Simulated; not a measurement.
Input for the program: R-CCSD(T)/cc-pV(T+d)Z on AlH, a point of a bond scan (R = 1.662 Å). Files ending in .json are basis or fitting sets from the Basis Set Exchange.

Input:
```yaml
crystal:
  periodic: [false, false, false]
  atoms:
    - {symbol: Al, position_ang: [-0.00000000, -0.00000000, -0.11871804]}
    - {symbol: H, position_ang: [0.00000000, 0.00000000, 1.54333458]}
basis:
  gaussian:
    orbitals: cc-pV_T+d_Z.json
    pivot_positions_ang: [[-0.00000000, -0.00000000, -0.11871804], [0.00000000, 0.00000000, 1.54333458]]
magnetization: {spin_polarized: false}
correlation: {method: ccsd_t, electrons: outside_noble_gas}
scf: {lower_state_search: off}
output: {orbitals: {seedname: ./end}}
```

Program output:

```
WARN dft: RAYON_NUM_THREADS=2 ignored (pool sized by the plan → 2); use --threads N
Functional definition: HF
these checks for a lower state are left out or cut short: stability, starts, cluster_reference, orbital_swaps, neighbouring_geometries, increment
integrals: 0.02 GiB planned
352 factors; integrals over basis functions are off by at most 5.3e-4 eV
mean field: 0.06 GiB planned
mean field evaluation 1: about -6597.4228 eV, gradient 6.8e0 eV
mean field evaluation 2: about -6597.4229 eV, gradient 6.8e0 eV
mean field evaluation 4: about -6597.7352 eV, gradient 4.7e-1 eV
mean field evaluation 8: about -6597.7371 eV, gradient 2.3e-6 eV
mean field -6597.73710856 eV, -242.4623666327 hartree, gradient 3.3e-6 eV, S^2 0.000000; 0 other end points of the search recorded, 0 dependent functions left out
5 core orbitals not correlated
reference -6597.73710856 eV, -242.4623666327 hartree; 2, 2 occupied and 46, 46 virtual orbitals, 352 factors
second order -1.68871907 eV of doubles, -0.00000000 eV of singles
coupled cluster: 0.07 GiB planned
cycle   1  -2.03643436 eV  change   -3.5e-1 eV  update   6.4e-2
cycle   2  -2.23441046 eV  change   -2.0e-1 eV  update   3.0e-2
cycle   3  -2.24338161 eV  change   -9.0e-3 eV  update   7.5e-3
cycle   4  -2.24448152 eV  change   -1.1e-3 eV  update   2.0e-3
cycle   5  -2.24399989 eV  change    4.8e-4 eV  update   6.5e-4
cycle   6  -2.24386807 eV  change    1.3e-4 eV  update   2.2e-4
cycle   7  -2.24398603 eV  change   -1.2e-4 eV  update   6.4e-5
cycle   8  -2.24397600 eV  change    1.0e-5 eV  update   1.8e-5
cycle   9  -2.24396939 eV  change    6.6e-6 eV  update   4.2e-6
cycle  10  -2.24397285 eV  change   -3.5e-6 eV  update   1.1e-6
perturbative correction -0.03895804 eV, -0.0014316817 hartree
Total energy: -6600.02003945 eV, -242.5462627956 hartree
Checks for a lower state left out: stability, starts, cluster_reference, orbital_swaps, neighbouring_geometries, increment
```

Self-consistency was reached.

Cost: around 0.8 core-seconds (rough).
